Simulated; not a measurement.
Results of r²SCAN+rVV10 (plane waves, PAW) for rock-salt TiN.

Run with plane-wave cutoff 600 eV, 26×26×26 k mesh, Fermi–Dirac smearing 0.071 eV (set by the program), no spin polarisation, scalar-relativistic PAW data made under PBE.

Computed at the level's own relaxed cell.

Hill averages of the elastic tensor: K = 300.5 GPa, G = 206.2 GPa. Volume 9.426 Å³/atom, mean atomic mass 30.937 u.

Question: Work out the density, the sound velocities of a polycrystal and the elastic Debye temperature, and Pugh's ratio at this level.

Answer: ρ = 1.66054 × 30.937/9.426 = 5.450 g/cm³. v_l = √[(K + 4G/3)/ρ] = 10.275 km/s and v_t = √(G/ρ) = 6.151 km/s. The mean follows from 3/v_m³ = 1/v_l³ + 2/v_t³: v_m = 6.806 km/s. Θ_D = (ħ/k_B) v_m (6π²/V)^(1/3) = 76.38 K Å s/km × 6.806 × 1.8452 Å⁻¹ = 959 K, counting all atoms of the cell. K/G = 1.46, to be set beside Pugh's rough bound of 1.75 between brittle and ductile metals.

The program is a quantum-chemistry and plane-wave code.
